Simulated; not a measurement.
Results of r²SCAN-D4 (plane waves, PAW) for rock-salt SrS.

Run with plane-wave cutoff 560 eV, 10×10×10 k mesh, Fermi–Dirac smearing 0.01 eV, scalar-relativistic PAW data made under PBE.

Properties against volume:

```csv
V (Å³/atom),P (GPa),direct gap at Γ (eV),smallest gap on the k mesh (eV)
25.702,3.78,4.746,2.768
26.249,2.38,4.616,2.817
26.795,1.13,4.491,2.863
27.342,0.00,4.371,2.905
27.889,-1.01,4.257,2.943
28.436,-1.93,4.146,2.979
28.983,-2.75,4.040,3.011
```

The fundamental gap (2.90 eV at the equilibrium volume, with added k points) lies elsewhere than Γ–Γ.

Spin–orbit coupling is not included.
